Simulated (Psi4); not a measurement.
# UB3LYP/6-31G(d) (Cholesky decomposition, spherical functions, cholesky tolerance 1e-05, sweep point 7) run of C2H6B (SMILES [CH2]BC)

Aim: the vertical ionisation energy of C2H6B at UB3LYP/6-31G* (Cholesky decomposition, spherical functions, cholesky tolerance 1e-05, sweep point 7), from 2 runs. 

The results are computed with Psi4 1.11.

2 further runs of the same task are left out: 2 set aside as unsound or not needed.

**1. The molecule**

C2H6B has 9 atoms, charge 0, and is taken as a doublet. SMILES: `[CH2]BC`. The shape is that of a PBE0-D4/def2-TZVP optimisation. This is one conformer, not always the lowest.

Bond lengths: C1–B2 1.531 Å, B2–C3 1.561 Å, C1–H4 1.088 Å, C1–H5 1.087 Å, B2–H6 1.202 Å, C3–H7 1.092 Å, C3–H8 1.097 Å, C3–H9 1.097 Å. Some angles: C1–B2–C3 122.9°, C1–B2–H6 118.3°, C3–B2–H6 118.8°, B2–C1–H4 122.7°, B2–C1–H5 123.3°, B2–C3–H7 115.2°, B2–C3–H8 109.8°, B2–C3–H9 110.0°, H4–C1–H5 113.9°, H7–C3–H8 108.4°.

**2. The energy at UB3LYP/6-31G(d) (Cholesky decomposition, spherical functions, cholesky tolerance 1e-05, sweep point 7)**

input.dat

```
memory 1600 mb

molecule system {
  0 2
  C     -0.840100     0.743300    -1.023500
  B      0.191800     0.540800     0.089100
  C      0.525000    -0.860100     0.691800
  H     -1.406600    -0.078400    -1.457800
  H     -1.074500     1.714900    -1.450600
  H      0.769100     1.506600     0.513000
  H     -0.036500    -1.695300     0.267500
  H      1.596100    -1.069200     0.576400
  H      0.364200    -0.849200     1.777100
  symmetry c1
}

set {
  reference            uks
  puream               true
  scf_type             cd
  dft_radial_points    99
  dft_spherical_points 590
  cholesky_tolerance   1e-05
  maxiter              100
}

e, wfn = energy("b3lyp/6-31G*", return_wfn=True)
print_variables()
```

On the command line:

```
$ psi4 -n 1 input.dat output.dat
```

output.dat:

```text
[...]
  Running in c1 symmetry.
[...]
  Nuclear repulsion =   60.660846416013079
[...]
  Multiplicity = 2
[...]
  Nalpha       = 12
  Nbeta        = 11
[...]
    Number of basis functions: 54
[...]
   @UKS iter   1:  -104.35675393068016   -5.02041e-01   1.25998e-02 DIIS/ADIIS
[...]
   @UKS iter   9:  -104.61790610517448   -1.21082e-08   4.21391e-07 DIIS
[...]
   @S^2 Observed:                7.523103123E-01
[...]
    Orbital Energies [Eh]
    ---------------------
    Alpha Occupied:
       1A    -10.191695     2A    -10.141784     3A     -6.727612
       4A     -0.706039     5A     -0.672338     6A     -0.465174
       7A     -0.433218     8A     -0.395609     9A     -0.390192
      10A     -0.328972    11A     -0.305930    12A     -0.257488
    Alpha Virtual:
      13A      0.018075    14A      0.116510    15A      0.137210
      16A      0.149282    17A      0.175491    18A      0.178877
      19A      0.223057    20A      0.293203    21A      0.307892
      22A      0.459863    23A      0.466756    24A      0.484561
      25A      0.499381    26A      0.586098    27A      0.591801
[...]
  @UKS Final Energy:  -104.61790610517448
   => Energetics <=
    Nuclear Repulsion Energy =             60.6608464160130794
    One-Electron Energy =                -258.8717906464368639
    Two-Electron Energy =                 107.4713029326004516
    DFT Exchange-Correlation Energy =     -13.8782648073511439
    Empirical Dispersion Energy =           0.0000000000000000
    VV10 Nonlocal Energy =                  0.0000000000000000
    Total Energy =                       -104.6179061051744839
[...]
 Multipole Moments:
 ------------------------------------------------------------------------------------
     Multipole            Electronic (a.u.)      Nuclear  (a.u.)        Total (a.u.)
 ------------------------------------------------------------------------------------
 L = 1.  Multiply by 2.5417464519 to convert [e a0] to [Debye]
 Dipole X            :         -0.4013043            0.1813188           -0.2199855
 Dipole Y            :          1.3081558           -1.4208773           -0.1127215
 Dipole Z            :         -0.6519809            0.4419178           -0.2100631
 Magnitude           :                                                    0.3243859
[...]
```

It took 36 s on 1 thread of Intel Xeon at 2.50GHz (Skylake/Cascade Lake), shared host; peak memory 0.97 GiB.

**3. The singlet cation, same level**

input.inp

```
memory 1.6 GB

molecule {
  1 1
  C     -0.840100     0.743300    -1.023500
  B      0.191800     0.540800     0.089100
  C      0.525000    -0.860100     0.691800
  H     -1.406600    -0.078400    -1.457800
  H     -1.074500     1.714900    -1.450600
  H      0.769100     1.506600     0.513000
  H     -0.036500    -1.695300     0.267500
  H      1.596100    -1.069200     0.576400
  H      0.364200    -0.849200     1.777100
  symmetry c1
}

set globals {
  basis                6-31G*
  puream               true
  scf_type             cd
  dft_radial_points    99
  dft_spherical_points 590
  cholesky_tolerance   1e-05
}

E, wfn = energy('b3lyp', return_wfn=True)
```

On the command line:

```
$ psi4 input.inp input.out -n 1
```

input.out:

```text
[...]
  Running in c1 symmetry.
[...]
  Nuclear repulsion =   60.660846416013079
[...]
  Multiplicity = 1
[...]
  Nalpha       = 11
  Nbeta        = 11
[...]
    Number of basis functions: 54
[...]
   @RKS iter   1:  -104.08107425893894   -2.26361e-01   1.04771e-02 ADIIS/DIIS
[...]
   @RKS iter  10:  -104.25273836747719   -2.76515e-08   4.61354e-07 DIIS
[...]
    Orbital Energies [Eh]
    ---------------------
    Doubly Occupied:
       1A    -10.571387     2A    -10.354072     3A     -6.989329
       4A     -1.004270     5A     -0.897860     6A     -0.748288
       7A     -0.738310     8A     -0.623560     9A     -0.595201
      10A     -0.569981    11A     -0.535291
[...]
  @RKS Final Energy:  -104.25273836747719
   => Energetics <=
    Nuclear Repulsion Energy =             60.6608464160130794
    One-Electron Energy =                -252.7656941939136459
    Two-Electron Energy =                 101.4687942244360528
    DFT Exchange-Correlation Energy =     -13.6166848140126682
    Empirical Dispersion Energy =           0.0000000000000000
    VV10 Nonlocal Energy =                  0.0000000000000000
    Total Energy =                       -104.2527383674771926
[...]
 Multipole Moments:
 ------------------------------------------------------------------------------------
     Multipole            Electronic (a.u.)      Nuclear  (a.u.)        Total (a.u.)
 ------------------------------------------------------------------------------------
 L = 1.  Multiply by 2.5417464519 to convert [e a0] to [Debye]
 Dipole X            :         -1.1257457            0.1813188           -0.9444269
 Dipole Y            :          1.9589096           -1.4208773            0.5380323
 Dipole Z            :         -1.5272613            0.4419178           -1.0853435
 Magnitude           :                                                    1.5360311
[...]
```

It took 20 s on 1 thread of Intel Xeon at 2.50GHz (Skylake/Cascade Lake), shared host; peak memory 0.97 GiB.

**4. What came out**

Level: UB3LYP/6-31G* (Cholesky decomposition, spherical functions, cholesky tolerance 1e-05, sweep point 7).

| quantity | value |
| --- | --- |
| doublet C2H6B: total energy | -104.61791 Eh |
| doublet C2H6B: dipole moment | 0.82 D |
| doublet C2H6B: HOMO energy (highest over α and β) | -7.01 eV |
| doublet C2H6B: LUMO energy (lowest over α and β) | -3.25 eV |
| doublet C2H6B: ⟨S²⟩ | 0.752 |
| singlet cation: total energy | -104.25274 Eh |
| singlet cation: HOMO energy | -14.57 eV |
| singlet cation: LUMO energy | -12.71 eV |
| singlet cation: HOMO–LUMO gap | 1.85 eV |
| vertical ionisation energy (to the singlet cation) | 9.937 eV |

Removing an electron at fixed nuclei costs 9.94 eV (959 kJ/mol). Only the singlet of the ionised species was computed; a triplet could lie lower.
